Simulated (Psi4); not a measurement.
# HOF (hypofluorous acid) at PBE/def2-TZVPP (sweep point 4)

Aim: the energy change on altering one bond length of HOF (hypofluorous acid) at PBE/def2-TZVPP (sweep point 4), from 2 runs. 

The calculation is run with Psi4 1.11.

## Step 1: Starting point

HOF: 3 atoms, total charge 0, spin state singlet. As SMILES, `OF`. The shape is that of a PBE0-D4/def2-TZVP optimisation.

Bond lengths: O1–F2 1.406 Å, O1–H3 0.969 Å. Angles: F2–O1–H3 99.1°.

## Step 2: The energy at PBE/def2-TZVPP (sweep point 4)

calc.dat reads:

```
memory 1.6 GB

molecule {
  0 1
  O      0.430590    -0.210340     0.216330
  F     -0.221910     1.014620    -0.010980
  H     -0.208690    -0.804280    -0.205350
  units angstrom
  symmetry c1
}

set {
  reference            rks
  puream               true
  scf_type             pk
  dft_radial_points    99
  dft_spherical_points 590
}

result = energy('pbe/def2-TZVPP')
```

On the command line:

```sh
$ psi4 -i calc.dat -o calc.out -n 1
```

calc.out:

```text
[...]
  Running in c1 symmetry.
[...]
  Nuclear repulsion =   34.062701107921029
[...]
  Multiplicity = 1
[...]
  Nalpha       = 9
  Nbeta        = 9
[...]
    Number of basis functions: 76
[...]
   @RKS iter   1:  -175.37204925404103   -2.14719e-01   6.43764e-03 ADIIS/DIIS
[...]
   @RKS iter   8:  -175.45192761606364   -3.11312e-09   2.07824e-07 DIIS
[...]
    Orbital Energies [Eh]
    ---------------------
    Doubly Occupied:
       1A    -24.297511     2A    -18.851998     3A     -1.160953
       4A     -0.888633     5A     -0.528555     6A     -0.449415
       7A     -0.412053     8A     -0.325596     9A     -0.258865
[...]
  @RKS Final Energy:  -175.45192761606364
   => Energetics <=
    Nuclear Repulsion Energy =             34.0627011079210291
    One-Electron Energy =                -311.0173704279794720
    Two-Electron Energy =                 120.6557860153680508
    DFT Exchange-Correlation Energy =     -19.1530443113732609
    Empirical Dispersion Energy =           0.0000000000000000
    VV10 Nonlocal Energy =                  0.0000000000000000
    Total Energy =                       -175.4519276160636423
[...]
 Multipole Moments:
 ------------------------------------------------------------------------------------
     Multipole            Electronic (a.u.)      Nuclear  (a.u.)        Total (a.u.)
 ------------------------------------------------------------------------------------
 L = 1.  Multiply by 2.5417464519 to convert [e a0] to [Debye]
 Dipole X            :         -0.3513711           -0.0741923           -0.4255634
 Dipole Y            :          1.1144818           -1.7197104           -0.6052286
 Dipole Z            :         -0.0000000            0.0000000           -0.0000000
 Magnitude           :                                                    0.7398688
[...]
```

Wall time 8.4 s (1 thread of Intel Xeon at 2.70GHz, shared host); peak memory 0.61 GiB.

## Step 3: The distorted shape

job.dat reads:

```
memory 1600 mb

molecule geom {
  O      0.561101    -0.455352     0.261796
  F     -0.221910     1.014620    -0.010980
  H     -0.078179    -1.049292    -0.159884
  symmetry c1
}

set basis def2-TZVPP
set reference rks
set puream true
set scf_type pk
set dft_radial_points 99
set dft_spherical_points 590

E, wfn = energy('pbe', return_wfn=True)
print_variables()
```

On the command line:

```sh
$ psi4 job.dat job.out -n 1
```

job.out:

```text
[...]
  Running in c1 symmetry.
[...]
  Nuclear repulsion =   29.239759486036043
[...]
  Multiplicity = 1
[...]
  Nalpha       = 9
  Nbeta        = 9
[...]
    Number of basis functions: 76
[...]
   @RKS iter   1:  -175.34163533878677   -3.90666e-01   6.63022e-03 ADIIS/DIIS
[...]
   @RKS iter   9:  -175.43135652442345   -4.36768e-09   3.00360e-07 DIIS
[...]
    Orbital Energies [Eh]
    ---------------------
    Doubly Occupied:
       1A    -24.297187     2A    -18.873314     3A     -1.078684
       4A     -0.930984     5A     -0.487075     6A     -0.429252
       7A     -0.372957     8A     -0.342914     9A     -0.294016
[...]
  @RKS Final Energy:  -175.43135652442345
   => Energetics <=
    Nuclear Repulsion Energy =             29.2397594860360428
    One-Electron Energy =                -301.5306090778204862
    Two-Electron Energy =                 115.9090538673977449
    DFT Exchange-Correlation Energy =     -19.0495608000367760
    Empirical Dispersion Energy =           0.0000000000000000
    VV10 Nonlocal Energy =                  0.0000000000000000
    Total Energy =                       -175.4313565244234496
[...]
 Multipole Moments:
 ------------------------------------------------------------------------------------
     Multipole            Electronic (a.u.)      Nuclear  (a.u.)        Total (a.u.)
 ------------------------------------------------------------------------------------
 L = 1.  Multiply by 2.5417464519 to convert [e a0] to [Debye]
 Dipole X            :         -0.3968030            0.0541668           -0.3426362
 Dipole Y            :          1.1859815           -1.9517860           -0.7658045
 Dipole Z            :          0.0000000           -0.0000000            0.0000000
 Magnitude           :                                                    0.8389613
[...]
```

Wall time 11 s (1 thread of Intel Xeon at 2.70GHz, shared host); peak memory 0.61 GiB.

## Step 4: What came out

Level: PBE/def2-TZVPP (sweep point 4).

| quantity | value |
| --- | --- |
| first shape: total energy | -175.45193 Eh |
| first shape: dipole moment | 1.88 D |
| first shape: HOMO energy | -7.04 eV |
| first shape: LUMO energy | -2.65 eV |
| first shape: HOMO–LUMO gap | 4.39 eV |
| distorted shape: total energy | -175.43136 Eh |
| distorted shape: dipole moment | 2.13 D |
| distorted shape: HOMO energy | -8.00 eV |
| distorted shape: LUMO energy | -6.30 eV |
| distorted shape: HOMO–LUMO gap | 1.70 eV |
| energy change with the O1–F2 bond stretched from 1.406 to 1.688 Å | 0.560 eV |

What this shows: With the O1–F2 bond stretched from 1.406 to 1.688 Å the energy rises by 0.56 eV (54.0 kJ/mol). The first shape isn't relaxed at this level, so the change isn't measured from a minimum.
